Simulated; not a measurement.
Input file for the program: FCI/6-31G on NaCl, a point of a bond scan (R = 3.544 Å).

Input:
```yaml
crystal:
  periodic: [false, false, false]
  atoms:
    - {symbol: Na, position_ang: [-0.00000000, -0.00000000, -1.43463971]}
    - {symbol: Cl, position_ang: [0.00000000, 0.00000000, 2.10976429]}
basis:
  gaussian:
    orbitals: 6-31G
magnetization: {spin_polarized: false}
correlation: {method: fci, electrons: outside_noble_gas}
```

It printed:

```
Functional definition: HF
[...]
integrals: 0.01 GiB planned
474 factors; integrals over basis functions are off by at most 6.6e-8 eV
mean field: 0.06 GiB planned
mean field evaluation 1: about -16906.5988 eV, gradient 1.7e1 eV
mean field evaluation 2: about -16906.5991 eV, gradient 1.7e1 eV
mean field evaluation 4: about -16907.6672 eV, gradient 5.9e-1 eV
mean field evaluation 8: about -16907.6726 eV, gradient 2.7e-3 eV
mean field -16907.67264905 eV, -621.3455094205 hartree, gradient 5.7e-6 eV, S^2 0.000000; 0 other end points of the search recorded, 0 dependent functions left out
10 core orbitals not correlated
reference -16907.67264905 eV, -621.3455094205 hartree; 4, 4 occupied and 12, 12 virtual orbitals, 474 factors
configuration interaction: 0.29 GiB planned
state -16909.12037005 eV, -621.3987121859 hartree
Total energy: -16909.12037005 eV, -621.3987121859 hartree
```

Self-consistency was reached.

Cost: around 7 core-seconds (rough).
